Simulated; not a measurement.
in.yaml

```yaml
crystal:
  periodic: [false, false, false]
  atoms:
    - {symbol: Ge, position_ang: [-0.022102, 0.038653, 1.246543]}
    - {symbol: As, position_ang: [0.046082, -0.019073, -1.187293]}
    - {symbol: H, position_ang: [0.034626, -1.555165, 1.268133]}
    - {symbol: H, position_ang: [-1.065901, -1.026058, -1.407248]}
    - {symbol: H, position_ang: [-0.801201, 1.213287, -1.443306]}
basis:
  gaussian: {orbitals: "6-31G*"}
magnetization: {spin_polarized: false}
correlation: {method: bccd_t, electrons: outside_noble_gas}
output: {forces: true}
```

```sh
$ dft run in.yaml --threads 1 --pin off --events-out ev --progress --plain --max-ram 2393MiB
```

The program prints:

```
738 factors; integrals over basis functions are off by at most 9.7e-4 eV
mean field evaluation 1: about -117299.3715 eV, gradient 9.9e0 eV
mean field evaluation 2: about -117299.3877 eV, gradient 9.9e0 eV
mean field evaluation 4: about -117300.0055 eV, gradient 2.1e0 eV
mean field evaluation 8: about -117300.0229 eV, gradient 1.2e-3 eV
mean field evaluation 16: about -117300.0195 eV, gradient 5.3e-1 eV
mean field -117300.02294012 eV, -4310.6963342382 hartree, gradient 1.9e-6 eV, S^2 0.000000; 0 other end points of the search recorded, 0 dependent functions left out; unrestricted orbitals would lower it
28 core orbitals not correlated: weight in the atoms' cores, before any rotation towards them, 1.000 or more for the frozen orbitals, at most 0.000 for the correlated occupied ones
reference -117300.02294012 eV, -4310.6963342382 hartree; 6, 6 occupied and 42, 42 virtual orbitals, 738 factors
second order -4.56796990 eV of doubles, -0.00000000 eV of singles
cycle   1  -5.28847536 eV  change   -7.2e-1 eV  update   8.4e-2
cycle   2  -5.58690326 eV  change   -3.0e-1 eV  update   3.3e-2
cycle   3  -5.61976716 eV  change   -3.3e-2 eV  update   1.4e-2
cycle   4  -5.61365496 eV  change    6.1e-3 eV  update   5.9e-3
cycle   5  -5.61169225 eV  change    2.0e-3 eV  update   3.1e-3
cycle   6  -5.61071541 eV  change    9.8e-4 eV  update   1.5e-3
cycle   7  -5.61048282 eV  change    2.3e-4 eV  update   6.7e-4
cycle   8  -5.61072615 eV  change   -2.4e-4 eV  update   2.5e-4
cycle   9  -5.61068288 eV  change    4.3e-5 eV  update   9.6e-5
cycle  10  -5.61067338 eV  change    9.5e-6 eV  update   4.0e-5
cycle  11  -5.61068226 eV  change   -8.9e-6 eV  update   1.9e-5
cycle  12  -5.61068396 eV  change   -1.7e-6 eV  update   6.6e-6
cycle  13  -5.61068203 eV  change    1.9e-6 eV  update   2.8e-6
perturbative correction -0.18570304 eV, -0.0068244610 hartree
the calculation of the forces begins
Total energy: -117305.81932520 eV, -4310.9093474609 hartree
Atom 0 at    -0.022102     0.038653     1.246543 Å, force     0.007099     0.256871     0.334398 eV/Å
Atom 1 at     0.046082    -0.019073    -1.187293 Å, force     0.395580     0.007125    -0.217957 eV/Å
Atom 2 at     0.034626    -1.555165     1.268133 Å, force     0.012035    -0.295483     0.057960 eV/Å
Atom 3 at    -1.065901    -1.026058    -1.407248 Å, force    -0.245452    -0.231625    -0.074971 eV/Å
Atom 4 at    -0.801201     1.213287    -1.443306 Å, force    -0.169261     0.263112    -0.099430 eV/Å
Dipole moment:    -0.156537    -0.036353     0.038011 e Å
```

Forces (eV/Å):
```
Ge   0.007  0.257  0.334
As   0.396  0.007 -0.218
H    0.012 -0.295  0.058
H   -0.245 -0.232 -0.075
H   -0.169  0.263 -0.099
```

Ran on 1 thread of Arm Neoverse V2, shared host: 6 s wall, 0.21 GiB peak host memory.
